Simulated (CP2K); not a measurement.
**C2HF2 (SMILES [CH]=C(F)F): PM3**

What is the energy change on altering one bond length of C2HF2 at PM3? 

Program for the calculation: CP2K 2026.2.

5 further runs of the same task are left out: 3 that didn't finish, 2 set aside as unsound or not needed.

## 1. The system as given

C2HF2 has 5 atoms, charge 0, and is taken as a doublet. As SMILES, `[CH]=C(F)F`. Geometry: relaxed at PBE0-D4/def2-TZVP.

Bond lengths: C1–C2 1.301 Å, C2–F3 1.313 Å, C2–F4 1.321 Å, C1–H5 1.072 Å. Angles: C1–C2–F3 125.0°, C1–C2–F4 125.4°, F3–C2–F4 109.6°, C2–C1–H5 140.6°.

## 2. The energy at PM3

The input, molecule.pdb:

```
HETATM    1 C    MOL A   1      -0.028   0.913  -0.015  1.00  0.00           C
HETATM    2 C    MOL A   1       0.164  -0.366   0.125  1.00  0.00           C
HETATM    3 F    MOL A   1       1.044  -0.912   0.932  1.00  0.00           F
HETATM    4 F    MOL A   1      -0.493  -1.313  -0.520  1.00  0.00           F
HETATM    5 H    MOL A   1      -0.637   1.604  -0.563  1.00  0.00           H
END
```

The input, mol.inp:

```
&GLOBAL
  PROJECT_NAME mol
  RUN_TYPE ENERGY
  PRINT_LEVEL MEDIUM
&END GLOBAL

&FORCE_EVAL
  METHOD QS
  &DFT
    MULTIPLICITY 2
    UKS T
    &QS
      METHOD PM3
      EPS_DEFAULT 1.0E-10
      &SE
        &COULOMB
          CUTOFF [angstrom] 50
          RC_RANGE [angstrom] 0
        &END COULOMB
        &EXCHANGE
          CUTOFF [angstrom] 50
          RC_RANGE [angstrom] 0
        &END EXCHANGE
      &END SE
    &END QS
    &POISSON
      PERIODIC NONE
      POISSON_SOLVER ANALYTIC
    &END POISSON
    &SCF
      SCF_GUESS ATOMIC
      EPS_SCF 1.0E-07
      MAX_SCF 150
      ADDED_MOS 2
      &DIAGONALIZATION
        ALGORITHM STANDARD
      &END DIAGONALIZATION
      &MIXING
        METHOD DIRECT_P_MIXING
        ALPHA 0.4
      &END MIXING
    &END SCF
    &PRINT
      &MOMENTS
        PERIODIC F
        REFERENCE COM
        MAX_MOMENT 1
      &END MOMENTS
      &MO ON
        ENERGIES T
        OCCUPATION_NUMBERS T
        NDIGITS 6
        &EACH
          QS_SCF 0
        &END EACH
        ADD_LAST NUMERIC
      &END MO
      &HIRSHFELD OFF
      &END HIRSHFELD
    &END PRINT
  &END DFT
  &SUBSYS
    &CELL
      ABC 9.7 10.9 9.5
      PERIODIC NONE
    &END CELL
    &TOPOLOGY
      COORD_FILE_NAME molecule.pdb
      COORD_FILE_FORMAT PDB
      CONN_FILE_FORMAT OFF
      &CENTER_COORDINATES
      &END CENTER_COORDINATES
    &END TOPOLOGY
  &END SUBSYS
&END FORCE_EVAL
```

Command:

```
$ OMP_NUM_THREADS=1 cp2k.psmp mol.inp > mol.out
```

Output:

```text
CP2K| version string:                                       CP2K version 2026.2
[...]
 GLOBAL| Method name                                                        CP2K
[...]
 GLOBAL| Run type                                                         ENERGY
[...]
                             - Atoms:                                          5
[...]
                             - Spherical basis functions:                     17
[...]
 Number of electrons:                                                         12
[...]
     1 P_Mix/Diag. 0.40E+00    0.0     0.36957588       -37.6134304103 -3.76E+01
[...]
    34 DIIS/Diag.  0.10E-06    0.0     0.00000010       -41.5437724421 -1.78E-13
  *** SCF run converged in    34 steps ***
  Core-core repulsion energy [eV]:                           1287.09787717295626
  Core Hamiltonian energy [eV]:                             -1909.29455716350799
  Two-electron integral energy [eV]:                        -1016.53371756149102
  Electronic energy [eV]:                                   -2417.56141594425389
  Total energy [eV]:                                        -1130.46353877129718
  Atomic reference energy [eV]:                              1129.28612748111073
  Heat of formation [kcal/mol]:                               -27.15175152639131
[...]
 SE_DIPOLE| Moment [Debye]          0.69090456      -1.18633186       0.60910144
 SE_DIPOLE| Derivative [a.u.]       0.00000000       0.00000000       0.00000000
 ENERGY| Total FORCE_EVAL ( QS ) energy [hartree]            -41.543772442095921
[...]
```

Run time: 1.2 s. Hardware: 1 thread of Intel Xeon Platinum 8375C at 2.90GHz (Ice Lake), shared host; peak memory 0.19 GiB.

## 3. The distorted shape

The input, molecule.pdb:

```
HETATM    1 C    MOL A   1      -0.057   1.105  -0.036  1.00  0.00           C
HETATM    2 C    MOL A   1       0.164  -0.366   0.125  1.00  0.00           C
HETATM    3 F    MOL A   1       1.044  -0.912   0.932  1.00  0.00           F
HETATM    4 F    MOL A   1      -0.493  -1.313  -0.520  1.00  0.00           F
HETATM    5 H    MOL A   1      -0.665   1.796  -0.584  1.00  0.00           H
END
```

The input, calc.inp:

```
&FORCE_EVAL
    METHOD QS
    &DFT
        MULTIPLICITY 2
        UKS T
        &QS
            METHOD PM3
            EPS_DEFAULT 1.0E-10
            &SE
                &COULOMB
                    CUTOFF [angstrom] 50
                    RC_RANGE [angstrom] 0
                &END COULOMB
                &EXCHANGE
                    CUTOFF [angstrom] 50
                    RC_RANGE [angstrom] 0
                &END EXCHANGE
            &END SE
        &END QS
        &POISSON
            PERIODIC NONE
            POISSON_SOLVER ANALYTIC
        &END POISSON
        &SCF
            SCF_GUESS ATOMIC
            EPS_SCF 1.0E-07
            MAX_SCF 40
            &OT
                MINIMIZER CG
                PRECONDITIONER FULL_SINGLE_INVERSE
            &END OT
            &OUTER_SCF
                EPS_SCF 1.0E-07
                MAX_SCF 10
            &END OUTER_SCF
        &END SCF
        &PRINT
            &MOMENTS
                PERIODIC F
                REFERENCE COM
                MAX_MOMENT 1
            &END MOMENTS
            &MO_CUBES
                NLUMO 3
                NHOMO -1
                WRITE_CUBE F
            &END MO_CUBES
            &HIRSHFELD OFF
            &END HIRSHFELD
        &END PRINT
    &END DFT
    &SUBSYS
        &CELL
            ABC 9.7 11.1 9.5
            PERIODIC NONE
        &END CELL
        &TOPOLOGY
            COORD_FILE_NAME molecule.pdb
            COORD_FILE_FORMAT PDB
            CONN_FILE_FORMAT OFF
            &CENTER_COORDINATES
            &END CENTER_COORDINATES
        &END TOPOLOGY
    &END SUBSYS
&END FORCE_EVAL

&GLOBAL
    PROJECT_NAME calc
    RUN_TYPE ENERGY
    PRINT_LEVEL MEDIUM
&END GLOBAL
```

Command:

```
$ OMP_NUM_THREADS=1 cp2k.psmp -i calc.inp -o calc.out
```

Output:

```text
CP2K| version string:                                       CP2K version 2026.2
[...]
 GLOBAL| Method name                                                        CP2K
[...]
 GLOBAL| Run type                                                         ENERGY
[...]
                             - Atoms:                                          5
[...]
                             - Spherical basis functions:                     17
[...]
 Number of electrons:                                                         12
[...]
     1 OT CG       0.80E-01    0.0     0.17858002       -38.7519836450 -3.88E+01
[...]
    21 OT CG       0.68E+00    0.0     0.00000009       -41.5274039012 -3.15E-12
  *** SCF run converged in    21 steps ***
  Core-core repulsion energy [eV]:                           1253.51442068473989
  Core Hamiltonian energy [eV]:                             -1904.26387504540867
  Two-electron integral energy [eV]:                         -958.53734752031983
  Electronic energy [eV]:                                   -2383.53254880556869
  Total energy [eV]:                                        -1130.01812812082858
  Atomic reference energy [eV]:                              1129.28612748111073
  Heat of formation [kcal/mol]:                               -16.88033710261788
[...]
 SE_DIPOLE| Moment [Debye]          0.72418747      -1.35959139       0.63587823
 SE_DIPOLE| Derivative [a.u.]       0.00000000       0.00000000       0.00000000
 *** WARNING in qs_scf_post_se.F:140 :: Printing of MO cube files not ***
 *** implemented for Semi-Empirical method.                           ***
 ENERGY| Total FORCE_EVAL ( QS ) energy [hartree]            -41.527403901164057
[...]
```

Run time: 3 s. Hardware: 1 thread of Intel Xeon Platinum 8375C at 2.90GHz (Ice Lake), shared host; peak memory 0.19 GiB.

## 4. Summary of results

Level: PM3.

| quantity | value |
| --- | --- |
| first shape: total energy | -41.54377 Eh |
| first shape: dipole moment | 1.50 D |
| first shape: HOMO energy (highest over α and β) | -10.76 eV |
| first shape: LUMO energy (lowest over α and β) | -0.71 eV |
| first shape: heat of formation | -27.2 kcal/mol |
| distorted shape: total energy | -41.52740 Eh |
| distorted shape: dipole moment | 1.67 D |
| distorted shape: heat of formation | -16.9 kcal/mol |
| energy change with the C1–C2 bond stretched from 1.301 to 1.496 Å | 0.445 eV |

What this shows: With the C1–C2 bond stretched from 1.301 to 1.496 Å the energy rises by 0.45 eV (43.0 kJ/mol). The first shape isn't relaxed at this level, so the change isn't measured from a minimum.
